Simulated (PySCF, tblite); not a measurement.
# C₃H₇N: changes of charge, part 2 of 2

tblite 0.8.0 and PySCF 2.14.0. Atoms count from 0. Earlier steps stand in the parts before.

### Step 10. Geometry optimisation at PBE0-D3(BJ)/def2-SVP

This step treats C₃H₇N+ (doublet), labelled `C[N+]1CC1` (the label fixes atoms and charge, not where charge and spin sit).

Job settings and geometry (Å):

```
{"job": {"xc": "PBE0", "basis": "def2-SVP", "d3": "d3bj", "grid": 1, "kind": "geom"}, "charge": 1, "multiplicity": 2}
C      1.457446     0.287276     0.047444
N      0.104382     0.154935    -0.201477
C     -1.151725     0.435167     0.339732
C     -0.875494    -0.804545    -0.469501
H      2.028163     0.063841    -0.863807
H      1.817810    -0.450867     0.788547
H      1.687087     1.287848     0.419481
H     -1.264883     0.405813     1.421294
H     -1.729675     1.232932    -0.119772
H     -0.779158    -1.784264    -0.007439
H     -1.263054    -0.854527    -1.483620
```

The log of the run:

```text
step   0  E = -172.59562582  max force = 0.022869
step   1  E = -172.59793850  max force = 0.002316
step   2  E = -172.59799529  max force = 0.000338
step   3  E = -172.59801344  max force = 0.000404
step   4  E = -172.59804520  max force = 0.001002
step   5  E = -172.59805325  max force = 0.000500
step   6  E = -172.59805569  max force = 0.000035
optimisation converged
```

Wall time 24 s (1 thread of Arm Neoverse V1, shared host).

The steps of the relaxation:

```
step  energy from step 0 (eV)  largest force component (eV/Å)
   0                   0.0000                          1.1760
   1                  -0.0629                          0.1191
   2                  -0.0645                          0.0174
   3                  -0.0650                          0.0208
   4                  -0.0658                          0.0515
   5                  -0.0661                          0.0257
   6                  -0.0661                          0.0018
```

Close pairs (by a distance rule), those that changed most:

```
  bond  before (Å)  after (Å)  change (Å)
 C0–N1       1.382      1.416      +0.034
 N1–C2       1.396      1.416      +0.019
 N1–C3       1.397      1.416      +0.018
C3–H10       1.087      1.099      +0.013
 C2–H8       1.087      1.099      +0.012
 C3–H9       1.087      1.099      +0.011
 C2–H7       1.088      1.099      +0.011
 C0–H6       1.092      1.099      +0.007
```

The end geometry stands in the next job.

```
                         at the end point                 value
  point group (found at 0.08 Å tolerance)                    Cs
rotational constants (GHz, main isotopes)  18.306, 6.561, 5.396
                                     ⟨S²⟩                 0.755
```

### Step 11. Harmonic vibrations (C₃H₇N+ (doublet), C[N+]1CC1): PBE0-D3(BJ)/def2-SVP

Job settings and geometry (Å):

```
{"job": {"xc": "PBE0", "basis": "def2-SVP", "d3": "d3bj", "grid": 2, "kind": "hessian"}, "charge": 1, "multiplicity": 2}
C      1.480681     0.319583     0.075145
N      0.100551     0.165278    -0.203220
C     -1.185941     0.380677     0.346688
C     -0.875836    -0.806026    -0.530343
H      2.076055    -0.065097    -0.764976
H      1.722519    -0.281886     0.978225
H      1.701703     1.373879     0.293943
H     -1.264392     0.283316     1.438251
H     -1.763940     1.206850    -0.091466
H     -0.718052    -1.807551    -0.106994
H     -1.242260    -0.789512    -1.566760
```

The log of the run:

```text
coarse grid: 8664 points
cycle   1  E = -172.5466920921  dE =  7.527e-01  |g| = 2.386e-01  |ddm| = 2.249e+00
cycle   2  E = -172.5277879253  dE =  1.890e-02  |g| = 3.330e-01  |ddm| = 5.113e-01
cycle   3  E = -172.5760821082  dE = -4.829e-02  |g| = 3.027e-02  |ddm| = 2.455e-01
cycle   4  E = -172.5765436170  dE = -4.615e-04  |g| = 1.551e-02  |ddm| = 3.922e-02
cycle   5  E = -172.5766869829  dE = -1.434e-04  |g| = 4.762e-03  |ddm| = 1.760e-02
cycle   6  E = -172.5767048176  dE = -1.783e-05  |g| = 2.007e-03  |ddm| = 6.764e-03
cycle   7  E = -172.5767077950  dE = -2.977e-06  |g| = 5.453e-04  |ddm| = 2.874e-03
final grid: 82224 points
cycle   8  E = -172.5980598736  dE = -1.845e-05  |g| = 3.444e-03  |ddm| = 1.159e-02
cycle   9  E = -172.5980604961  dE = -6.225e-07  |g| = 3.337e-03  |ddm| = 6.222e-03
cycle  10  E = -172.5980663664  dE = -5.870e-06  |g| = 2.772e-04  |ddm| = 3.130e-03
cycle  11  E = -172.5980663981  dE = -3.161e-08  |g| = 1.259e-04  |ddm| = 2.790e-04
cycle  12  E = -172.5980664059  dE = -7.822e-09  |g| = 2.985e-05  |ddm| = 1.151e-04
cycle  13  E = -172.5980664066  dE = -6.868e-10  |g| = 1.720e-05  |ddm| = 4.790e-05
cycle  14  E = -172.5980664068  dE = -2.054e-10  |g| = 4.393e-06  |ddm| = 2.282e-05
cycle  15  E = -172.5980664068  dE = -1.705e-11  |g| = 9.386e-07  |ddm| = 7.829e-06
converged SCF energy = -172.5980664068

mode    cm-1
  1      87.0
  2     155.3
  3     328.0
  4     683.4
  5     728.1
  6     900.0
  7     959.8
  8     969.8
  9    1052.0
 10    1123.2
 11    1125.9
 12    1140.5
 13    1177.7
 14    1188.4
 15    1345.1
 16    1395.1
 17    1401.5
 18    1411.2
 19    1446.4
 20    1501.7
 21    2985.9
 22    3103.4
 23    3112.9
 24    3131.5
 25    3205.0
 26    3210.5
 27    3218.7
ZPE 251.742  H(298)-E 267.736  G(298)-E 178.328 kJ/mol  S 299.88 J/(mol K)
```

Wall time 3 min (1 thread of Arm Neoverse V1, shared host); peak memory 1.5 GiB.

Zero-point energy 251.74 kJ/mol (xTB gave 242.41).

### Step 12. Single point (C₃H₇N): wB97X-D3(BJ)/ma-def2-TZVP

Geometry: PBE0-D3(BJ)/def2-SVP, that of another charge or spin state.

Settings changed since step 11:

```diff
@@ -1,2 +1,2 @@
-{"job": {"xc": "PBE0", "basis": "def2-SVP", "d3": "d3bj", "grid": 2, "kind": "hessian"}, "charge": 1, "multiplicity": 2}
+{"job": {"kind": "sp", "xc": "wB97X", "basis": "ma-def2-TZVP", "d3": "d3bj", "grid": 2}, "charge": 0, "multiplicity": 1}
 C      1.480681     0.319583     0.075145
```

The log of the run:

```text
coarse grid: 8664 points
cycle   1  E = -173.3508972307  dE =  6.721e-01  |g| = 2.548e-01  |ddm| = 2.227e+00
cycle   2  E = -173.3597732199  dE = -8.876e-03  |g| = 2.056e-01  |ddm| = 3.181e-01
cycle   3  E = -173.3674691032  dE = -7.696e-03  |g| = 4.133e-02  |ddm| = 1.492e-01
cycle   4  E = -173.3678504245  dE = -3.813e-04  |g| = 7.201e-03  |ddm| = 4.066e-02
cycle   5  E = -173.3678667930  dE = -1.637e-05  |g| = 2.164e-03  |ddm| = 1.014e-02
cycle   6  E = -173.3678686951  dE = -1.902e-06  |g| = 5.522e-04  |ddm| = 3.946e-03
final grid: 82224 points
cycle   7  E = -173.3541311003  dE = -3.369e-05  |g| = 2.192e-03  |ddm| = 3.769e-02
cycle   8  E = -173.3541320274  dE = -9.271e-07  |g| = 1.255e-03  |ddm| = 4.040e-03
cycle   9  E = -173.3541323837  dE = -3.564e-07  |g| = 2.129e-04  |ddm| = 9.842e-04
cycle  10  E = -173.3541324027  dE = -1.900e-08  |g| = 1.185e-04  |ddm| = 5.447e-04
cycle  11  E = -173.3541324062  dE = -3.478e-09  |g| = 2.678e-05  |ddm| = 1.108e-04
converged SCF energy = -173.3541324062
```

Wall time 5.7 s (1 thread of Arm Neoverse V1, shared host); peak memory 0.61 GiB.

### Step 13. Single point (C3H7N+ (doublet), C[N+]1CC1): wB97X-D3(BJ)/ma-def2-TZVP

Geometry: PBE0-D3(BJ)/def2-SVP.

Settings changed since step 12:

```diff
@@ -1,2 +1,2 @@
-{"job": {"kind": "sp", "xc": "wB97X", "basis": "ma-def2-TZVP", "d3": "d3bj", "grid": 2}, "charge": 0, "multiplicity": 1}
+{"job": {"kind": "sp", "xc": "wB97X", "basis": "ma-def2-TZVP", "d3": "d3bj", "grid": 2}, "charge": 1, "multiplicity": 2}
 C      1.480681     0.319583     0.075145
```

The log of the run:

```text
final grid: 82224 points
cycle   1  E = -173.0049009546  dE = -1.194e-02  |g| = 3.872e-01  |ddm| = 4.930e-01
cycle   2  E = -173.0038006608  dE =  1.100e-03  |g| = 3.870e-01  |ddm| = 3.653e-01
cycle   3  E = -173.0645314587  dE = -6.073e-02  |g| = 1.800e-02  |ddm| = 1.986e-01
cycle   4  E = -173.0648155968  dE = -2.841e-04  |g| = 9.853e-03  |ddm| = 2.007e-02
cycle   5  E = -173.0649148674  dE = -9.927e-05  |g| = 3.161e-03  |ddm| = 1.098e-02
cycle   6  E = -173.0649342990  dE = -1.943e-05  |g| = 1.259e-03  |ddm| = 5.700e-03
cycle   7  E = -173.0649366294  dE = -2.330e-06  |g| = 4.004e-04  |ddm| = 1.844e-03
cycle   8  E = -173.0649370588  dE = -4.294e-07  |g| = 1.700e-04  |ddm| = 8.621e-04
cycle   9  E = -173.0649371712  dE = -1.124e-07  |g| = 6.931e-05  |ddm| = 4.372e-04
cycle  10  E = -173.0649371946  dE = -2.339e-08  |g| = 2.398e-05  |ddm| = 2.357e-04
cycle  11  E = -173.0649371966  dE = -2.013e-09  |g| = 9.505e-06  |ddm| = 6.293e-05
converged SCF energy = -173.0649371966
```

Run time: 16 s. Hardware: 1 thread of Arm Neoverse V1, shared host; peak memory 0.68 GiB.

### Step 14. Single point (C₃H₇N): wB97X-D3(BJ)/ma-def2-TZVP in N,N-dimethylformamide

Geometry: PBE0-D3(BJ)/def2-SVP.

Job settings and geometry (Å):

```
{"job": {"kind": "sp", "xc": "wB97X", "basis": "ma-def2-TZVP", "d3": "d3bj", "grid": 2, "solvent": "N,N-dimethylformamide"}, "charge": 0, "multiplicity": 1}
C      1.356086     0.262864     0.056571
N      0.060932     0.397910    -0.558043
C     -1.084524     0.454510     0.312737
C     -0.814738    -0.744556    -0.520716
H      2.063861    -0.177361    -0.662707
H      1.350924    -0.375251     0.967397
H      1.737197     1.256180     0.339780
H     -0.917249     0.352211     1.394204
H     -1.873388     1.163802     0.038711
H     -0.467626    -1.644750     0.005728
H     -1.399064    -0.942976    -1.426091
```

The log of the run:

```text
final grid: 82224 points
cycle   1  E = -173.3858447222  dE = -6.117e-04  |g| = 1.618e-02  |ddm| = 1.463e-01
cycle   2  E = -173.3859107711  dE = -6.605e-05  |g| = 1.406e-02  |ddm| = 4.643e-02
cycle   3  E = -173.3859521651  dE = -4.139e-05  |g| = 2.636e-03  |ddm| = 1.120e-02
cycle   4  E = -173.3859579706  dE = -5.806e-06  |g| = 8.773e-04  |ddm| = 1.279e-02
cycle   5  E = -173.3859585887  dE = -6.181e-07  |g| = 2.305e-04  |ddm| = 4.312e-03
cycle   6  E = -173.3859586174  dE = -2.873e-08  |g| = 7.645e-05  |ddm| = 5.411e-04
cycle   7  E = -173.3859586223  dE = -4.842e-09  |g| = 1.425e-05  |ddm| = 3.064e-04
converged SCF energy = -173.3859586223
```

Run time: 6.1 s. Hardware: 1 thread of Arm Neoverse V1, shared host; peak memory 0.69 GiB.

### Step 15. Single point (C₃H₇N+ (doublet), C[N+]1CC1): wB97X-D3(BJ)/ma-def2-TZVP in N,N-dimethylformamide

Geometry: PBE0-D3(BJ)/def2-SVP.

Job settings and geometry (Å):

```
{"job": {"kind": "sp", "xc": "wB97X", "basis": "ma-def2-TZVP", "d3": "d3bj", "grid": 2, "solvent": "N,N-dimethylformamide"}, "charge": 1, "multiplicity": 2}
C      1.480681     0.319583     0.075145
N      0.100551     0.165278    -0.203220
C     -1.185941     0.380677     0.346688
C     -0.875836    -0.806026    -0.530343
H      2.076055    -0.065097    -0.764976
H      1.722519    -0.281886     0.978225
H      1.701703     1.373879     0.293943
H     -1.264392     0.283316     1.438251
H     -1.763940     1.206850    -0.091466
H     -0.718052    -1.807551    -0.106994
H     -1.242260    -0.789512    -1.566760
```

The log of the run:

```text
final grid: 82224 points
cycle   1  E = -173.1593562429  dE = -3.658e-04  |g| = 1.010e-02  |ddm| = 8.643e-02
cycle   2  E = -173.1593800357  dE = -2.379e-05  |g| = 8.473e-03  |ddm| = 2.342e-02
cycle   3  E = -173.1594090624  dE = -2.903e-05  |g| = 1.046e-03  |ddm| = 5.169e-03
cycle   4  E = -173.1594099396  dE = -8.772e-07  |g| = 3.574e-04  |ddm| = 3.357e-03
cycle   5  E = -173.1594100780  dE = -1.384e-07  |g| = 1.182e-04  |ddm| = 1.028e-03
cycle   6  E = -173.1594101055  dE = -2.752e-08  |g| = 5.450e-05  |ddm| = 1.964e-04
cycle   7  E = -173.1594101171  dE = -1.162e-08  |g| = 2.287e-05  |ddm| = 1.640e-04
cycle   8  E = -173.1594101184  dE = -1.331e-09  |g| = 9.436e-06  |ddm| = 4.658e-05
converged SCF energy = -173.1594101184
```

Run time: 10 s. Hardware: 1 thread of Arm Neoverse V1, shared host; peak memory 0.71 GiB.

### Step 16. Changes of charge: wB97X-D3(BJ)/ma-def2-TZVP

This step combines the energies above: geometries from PBE0-D3(BJ)/def2-SVP, zero-point and thermal terms from PBE0-D3(BJ)/def2-SVP.

Job settings and geometry (Å):

```
{"job": {"kind": "rx", "dirs": [1], "geom": {"xc": "PBE0", "basis": "def2-SVP", "d3": "d3bj", "grid": 1}, "hess": 1, "level": {"xc": "wB97X", "basis": "ma-def2-TZVP", "d3": "d3bj", "solvents": ["N,N-dimethylformamide"]}}, "charge": 0, "multiplicity": 1}
C      1.356086     0.262864     0.056571
N      0.060932     0.397910    -0.558043
C     -1.084524     0.454510     0.312737
C     -0.814738    -0.744556    -0.520716
H      2.063861    -0.177361    -0.662707
H      1.350924    -0.375251     0.967397
H      1.737197     1.256180     0.339780
H     -0.917249     0.352211     1.394204
H     -1.873388     1.163802     0.038711
H     -0.467626    -1.644750     0.005728
H     -1.399064    -0.942976    -1.426091
```

Output (the driver's rows laid out field by field):

```text
ionisation and electron attachment, wB97X-D3(BJ)/ma-def2-TZVP // PBE0-D3(BJ)/def2-SVP

row 1
  change                  oxidation
  charge                  1
  multiplicity            2
  vertical_ev             9.1338
  vertical_s2             0.754
  formula                 C3H7N
  smiles                  C[N+]1CC1
  kept                    yes
  pieces                  1
  point_group             Cs
  adiabatic_electronic_ev 8.5992
  adiabatic_ev            8.535
  free_energy_ev          8.4894
  s2                      0.755
  bonds_moved             1 2 1.44 1.416; 1 3 1.44 1.416; 0 1 1.44 1.416; 2 3 1.485 1.508
  spin_on                 1 N 0.835
  charge_moved            1 N 0.41; 5 H 0.119; 7 H 0.084; 9 H 0.084
  vertical_back_ev        7.8694
  relaxation_parent_ev    0.7298
  relaxation_ion_ev       0.5346
  reorganisation_ev       1.2644
  solution                solvent N,N-dimethylformamide, absolute_potential_v 6.0549, solvation_parent_kj -13.14, solvation_ion_kj -248.04
```

Wall time 6 min (1 thread of Arm Neoverse V1, shared host); peak memory 0.71 GiB.

Energy taken up on oxidation, or given off on reduction (eV; adiabatic with zero-point energy):

```
                    change    product  vertical  adiabatic  free energy  reorganisation  ⟨S²⟩
oxidation (multiplicity 2)  C[N+]1CC1      9.13       8.54         8.49            1.26  0.76
```

On oxidation to multiplicity 2 charge changes most on N1 (+0.41 e), H5 (+0.12 e), H7 (+0.08 e); the spin sits on N1 (0.83); the bond N1–C2 goes from 1.440 to 1.416 Å; the absolute potential is 6.05 V in N,N-dimethylformamide.

### Step 17. Results

The summary covers parts 1 to 2.

| quantity | value |
| --- | --- |
| strongest single infrared mode (GFN2-xTB) | 2871 cm⁻¹, 84 km/mol |
| zero-point energy (GFN2-xTB) | 60.1 kcal/mol |
| point group | Cs |
| rotational constants (main isotopes) | 16.78, 7.25, 6.14 GHz |
| surface potential, least and greatest | -1.62 V and 0.79 V |
| ionisation energy (wB97X-D3(BJ)/ma-def2-TZVP) | vertical 9.13 eV, adiabatic 8.54 eV |

No mode is imaginary among the 27: a minimum at this level. The strongest single mode, at 2871 cm⁻¹, moves mainly H5. GFN2-xTB is a fitted tight-binding method: band positions and strengths are rough. Its intensities can rank the bands wrongly. The optimisation took 2 steps and gained 0.027 eV; among the close pairs (by a distance rule), C3–H10 changed most, from 1.081 to 1.096 Å (PBE0/def2-SVP). At wB97X-D3(BJ)/ma-def2-TZVP, relaxation with the zero-point term after oxidation moves the energy taken up from 9.13 eV (vertical) to 8.54 eV (adiabatic, with zero-point energy).
